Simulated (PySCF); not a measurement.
## How good is the calculation?

Molfile (atoms numbered from 1):
```
C4H3ClS
     RDKit          3D

  9  9  0  0  0  0  0  0  0  0999 V2000
    2.9376    0.4140    0.2074 Cl  0  0  0  0  0  0  0  0  0  0  0  0
    1.2353    0.3082    0.0934 C   0  0  0  0  0  0  0  0  0  0  0  0
    0.4936   -0.8251   -0.0236 C   0  0  0  0  0  0  0  0  0  0  0  0
   -0.8906   -0.5473   -0.0924 C   0  0  0  0  0  0  0  0  0  0  0  0
   -1.1677    0.7779   -0.0280 C   0  0  0  0  0  0  0  0  0  0  0  0
    0.2536    1.7370    0.1203 S   0  0  0  0  0  0  0  0  0  0  0  0
    0.9168   -1.8113   -0.0580 H   0  0  0  0  0  0  0  0  0  0  0  0
   -1.6422   -1.3095   -0.1867 H   0  0  0  0  0  0  0  0  0  0  0  0
   -2.1229    1.2622   -0.0576 H   0  0  0  0  0  0  0  0  0  0  0  0
  1  2  1  0
  2  3  2  0
  3  4  1  0
  4  5  2  0
  5  6  1  0
  6  2  1  0
  3  7  1  0
  4  8  1  0
  5  9  1  0
M  END
```

Published estimates (parent shift plus substituent increments) and measurements: δ $^{1}$H H9 6.92; H7 6.79; H8 6.74 ppm (estimated from measurements, as parent shift plus tabulated substituent increment; solution, not stated per compound (mostly CDCl3 or CCl4); Pretsch, Buehlmann, Badertscher, Structure Determination of Organic Compounds, 4th ed. (2009)).

Method: NMR shieldings at PBE0/pcSseg-1/GIAO, GFN2-xTB structure, in PySCF (no solvent model, non-relativistic Hamiltonian, one computed conformer).

(1) What does the calculation give, and how does it compare?

(2) How far are the unscaled $^{1}$H shifts from the references?

## Answers

(1) 
Reference values: estimated from measurements, as parent shift plus tabulated substituent increment (solution, not stated per compound (mostly CDCl3 or CCl4); Pretsch, Buehlmann, Badertscher, Structure Determination of Organic Compounds, 4th ed. (2009)).
| atoms | quantity | reference | computed | computed, scaled |
| --- | --- | --- | --- | --- |
| H9 | δ $^{1}$H | 6.92 | 6.96 | 6.67 |
| H7 | δ $^{1}$H | 6.79 | 7.04 | 6.74 |
| H8 | δ $^{1}$H | 6.74 | 7.05 | 6.75 |

Computed shifts are σ(ref) − σ with the named reference compound (TMS for H and C) calculated as an isolated molecule at the same level. The measured values may be among those fitted. Scaled to experiment by linear calibration (H and C: mostly CDCl3 data, vs TMS): $^{1}$H: δ = 30.01 − 0.943σ (rms 0.16 ppm, 131 shifts, 0.17 ppm with the 2 outliers that the fit left out). Occasional misses reach two or three times the rms, and more in compound classes unlike the fitted ones.

(2) Mean signed difference +0.20 ppm, mean absolute 0.20 ppm over 3 comparisons; the largest is +0.31 ppm at H8 (hydrogen on an aromatic CH).

Timing: the PBE0/pcSseg-1 NMR shielding run behind this (9 atoms in its input) needed 11 s of wall time on one thread (processor not recorded).
